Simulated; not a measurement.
**doublet PH+: levels of theory compared**

We compute a comparison of 6 runs (U-r2SCAN/3-21G, U-wB97X/cc-pVDZ, RPA@PBE/3-21G, UBCCD(T)/cc-pVDZ, UCCSDTQ/cc-pVDZ, UCCSD/cc-pVDZ) of doublet PH+. 

Program for the calculation: unnamed code.

### 1 The structure to begin with

The species is PH+ (2 atoms), meant as a doublet with charge +1. SMILES of the parent species: `[PH]`. The shape is that of a GFN2-xTB optimisation. That shape belongs to the parent species and isn't relaxed for this state.

Bond lengths: P1–H2 1.399 Å.

### 2 The energy at U-r2SCAN/3-21G (run 1)

Input file molecule.yaml:

```yaml
crystal:
  periodic: [false, false, false]
  atoms:
    - {symbol: P, position_ang: [0.000000, 0.000000, 0.000000]}
    - {symbol: H, position_ang: [0.000000, 0.000000, 1.399070]}
basis:
  gaussian: {orbitals: 3-21G.json}
total_charge: 1
magnetization: {spin_polarized: true, initial_magnetization: 1}
hamiltonian: {xc: r2scan}
accuracy: high
```

The basis set 3-21G is read from a file made from the Basis Set Exchange's data (not shown).

Run with:

```sh
$ dft run molecule.yaml --threads 1 --pin off --max-ram 2610MiB --events-out events.jsonl --progress --plain --runs-dir runs
```

Output:

```text
Warning: RAYON_NUM_THREADS=1 ignored (pool sized by the plan → 1); use --threads N
Functional definition: r2SCAN
  name "r2SCAN"
  parameter k0 = 0.174
  parameter k1 = 0.065
  parameter a1 = 4.9479
  exchange = r2scan_x(k0 = k0, k1 = k1, a1 = a1)
  correlation = r2scan_c
276 factors; integrals over basis functions are off by at most 3.1e-9 eV
mean field evaluation 1: about -9243.4642 eV, gradient 4.7e0 eV
mean field evaluation 2: about -9243.5927 eV, gradient 1.9e0 eV
mean field evaluation 4: about -9243.6120 eV, gradient 9.8e-2 eV
mean field evaluation 8: about -9243.6009 eV, gradient 3.1e-3 eV
mean field evaluation 16: about -9243.6009 eV, gradient 1.4e-7 eV
mean field evaluation 32: about -9243.5624 eV, gradient 4.4e-1 eV
mean field -9243.60087334 eV, -339.6960665575 hartree, gradient 3.2e-9 eV, S^2 0.751470; 2 other end points of the search recorded, 0 dependent functions left out
reference -9243.60087422 eV, -339.6960665901 hartree; 8, 7 occupied and 7, 8 virtual orbitals, 276 factors
Total energy: -9243.60087422 eV, -339.6960665901 hartree
```

Run time: 2.5 s. Hardware: 1 thread of Arm Neoverse V1, shared host; peak memory 0.14 GiB.

### 3 A single-point energy at U-wB97X/cc-pVDZ (run 2)

Input file input.yaml:

```yaml
crystal:
  periodic: [false, false, false]
  atoms:
    - symbol: P
      position_ang: [0.000000, 0.000000, 0.000000]
    - symbol: H
      position_ang: [0.000000, 0.000000, 1.399070]
basis:
  gaussian: {orbitals: cc-pVDZ}
total_charge: 1
magnetization: {spin_polarized: true, initial_magnetization: 1}
hamiltonian: {xc: {name: wB97X}}
accuracy: high
```

Run with:

```sh
$ dft run input.yaml --threads 1 --pin off --max-ram 2610MiB --events-out events.jsonl --progress --plain --runs-dir runs
```

Output (excerpt; [...] marks lines left out):

```text
Warning: RAYON_NUM_THREADS=1 ignored (pool sized by the plan → 1); use --threads N
Functional definition: wB97X
  name "wB97X"
[...]
      + exact_x_lr(omega)
[...]
      + integral(e_c_pw_opposite_spin*poly(b97_u_opposite, 1, cos1, cos2, cos3, cos4))
411 factors; integrals over basis functions are off by at most 3.7e-9 eV
131 factors; integrals over basis functions are off by at most 1.5e-9 eV
[...]
mean field -9292.52825462 eV, -341.4941146556 hartree, gradient 5.5e-8 eV, S^2 0.753884; 1 other end points of the search recorded, 0 dependent functions left out
reference -9292.52825343 eV, -341.4941146118 hartree; 8, 7 occupied and 15, 16 virtual orbitals, 411 factors
Total energy: -9292.52825343 eV, -341.4941146118 hartree
```

It took 4.8 s on 1 thread of Arm Neoverse V1, shared host; peak memory 0.22 GiB.

Runs 3 to 5 aren't shown in full; the table further down has their settings and results.

### 4 The energy at UCCSD/cc-pVDZ (run 6)

Input file molecule.yaml:

```yaml
crystal:
  periodic: [false, false, false]
  atoms:
    - symbol: P
      position_ang: [0.000000, 0.000000, 0.000000]
    - symbol: H
      position_ang: [0.000000, 0.000000, 1.399070]
basis:
  gaussian:
    orbitals: cc-pVDZ
total_charge: 1
magnetization:
  spin_polarized: true
  initial_magnetization: 1
correlation:
  method: ccsd
  frozen_orbitals: {H: 0, P: 5}
accuracy: high
scf:
  omitted_lower_state_checks: [cluster_reference, increment]
```

Run with:

```sh
$ dft run molecule.yaml --threads 1 --pin off --max-ram 2610MiB --events-out events.jsonl --progress --plain --runs-dir runs
```

Output (excerpt; [...] marks lines left out):

```text
Warning: RAYON_NUM_THREADS=1 ignored (pool sized by the plan → 1); use --threads N
Functional definition: HF
  name "HF"
[...]
411 factors; integrals over basis functions are off by at most 3.7e-9 eV
[...]
mean field -9277.19200129 eV, -340.9305177409 hartree, gradient 5.8e-8 eV, S^2 0.762609; 4 other end points of the search recorded, 0 dependent functions left out
5 core orbitals not correlated: weight in the atoms' cores, before any rotation towards them, 1.000 or more for the frozen orbitals, at most 0.000 for the correlated occupied ones
reference -9277.19200129 eV, -340.9305177409 hartree; 3, 2 occupied and 15, 16 virtual orbitals, 411 factors
second order -1.92379996 eV of doubles, -0.00000000 eV of singles
cycle   1  -2.38634674 eV  change   -4.6e-1 eV  update   5.7e-2
[...]
cycle  20  -2.61991188 eV  change  -1.0e-11 eV  update  2.2e-10
Total energy: -9279.81191317 eV, -341.0267977267 hartree
Checks for a lower state left out: cluster_reference, increment
```

Wall time 0.4 s (1 thread of Arm Neoverse V1, shared host).

### 5 All runs side by side

```csv
run,level,frozen core orbitals,energy (Eh),⟨S²⟩,wall time
1,U-r2SCAN/3-21G,–,-339.696067,0.751,2.5 s
2,U-wB97X/cc-pVDZ,–,-341.494115,0.754,4.8 s
3,RPA@PBE/3-21G,5,-339.277122,0.751,1.1 s
4,UBCCD(T)/cc-pVDZ,5,-341.028451,0.763,0.56 s
5,UCCSDTQ/cc-pVDZ,5,-341.029038,0.763,8.4 s
6,UCCSD/cc-pVDZ,5,-341.026798,0.763,0.4 s
```

### 6 Summary of results

```
                                          quantity          value
                               run 6: total energy  -341.02680 Eh
run 6: correlation energy (5 core orbitals frozen)      -96.3 mEh
          run 6: ⟨S²⟩ of the reference determinant          0.763
                              run 6: T1 diagnostic          0.014
```

What this shows: Totals of different functionals can't be ranked against each other. All runs together took 18 s, the longest 8.4 s.
